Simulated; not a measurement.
in.yaml

```yaml
crystal:
  periodic: [false, false, false]
  atoms:
    - {symbol: W, position_ang: [0.022084, -0.000612, 0.332461]}
    - {symbol: Si, position_ang: [-0.142790, 0.007761, -1.972348]}
    - {symbol: H, position_ang: [-0.066170, 1.189991, -2.849229]}
    - {symbol: H, position_ang: [0.016939, -1.294585, -2.831015]}
basis:
  gaussian: {orbitals: def2-SVP}
magnetization: {spin_polarized: true, initial_magnetization: 2}
hamiltonian: {xc: {name: PBE}}
correlation: {method: rpa, electrons: outside_noble_gas}
```

```sh
$ dft run in.yaml --threads 1 --pin off --events-out ev --progress --plain --max-ram 2393MiB
```

Output:

```
588 factors; integrals over basis functions are off by at most 1.1e-3 eV
mean field evaluation 1: about -9721.0915 eV, gradient 2.1e1 eV
mean field evaluation 2: about -9721.0890 eV, gradient 2.1e1 eV
mean field evaluation 4: about -9717.9289 eV, gradient 2.9e1 eV
mean field evaluation 8: about -9724.8842 eV, gradient 5.8e-1 eV
mean field evaluation 16: about -9725.0021 eV, gradient 1.9e-1 eV
mean field evaluation 32: about -9725.0079 eV, gradient 1.1e-2 eV
mean field evaluation 64: about -9722.3222 eV, gradient 9.7e0 eV
mean field evaluation 96: about -9725.1127 eV, gradient 2.6e-3 eV
mean field evaluation 128: about -9725.0057 eV, gradient 2.0e-1 eV
mean field evaluation 160: about -9724.9180 eV, gradient 4.7e-1 eV
mean field evaluation 192: about -9725.0029 eV, gradient 1.5e-1 eV
mean field evaluation 224: about -9725.0937 eV, gradient 9.9e-2 eV
mean field evaluation 256: about -9721.7497 eV, gradient 3.2e0 eV
mean field evaluation 288: about -9723.8977 eV, gradient 2.6e0 eV
mean field evaluation 320: about -9722.1411 eV, gradient 1.2e1 eV
mean field evaluation 352: about -9725.1074 eV, gradient 5.2e-1 eV
mean field evaluation 384: about -9724.6829 eV, gradient 1.2e0 eV
mean field -9725.11274644 eV, -357.3913015135 hartree, gradient 4.3e-8 eV, S^2 2.854086; 16 other end points of the search recorded, 0 dependent functions left out
9 core orbitals not correlated: weight in the atoms' cores, before any rotation towards them, 1.000 or more for the frozen orbitals, at most 0.000 for the correlated occupied ones
reference -9692.76566958 eV, -356.2025683643 hartree; 7, 5 occupied and 44, 46 virtual orbitals, 588 factors
Total energy: -9704.05224823 eV, -356.6173424795 hartree
```

Ran on 1 thread of Arm Neoverse V2, shared host: 49 s wall, 0.19 GiB peak host memory.
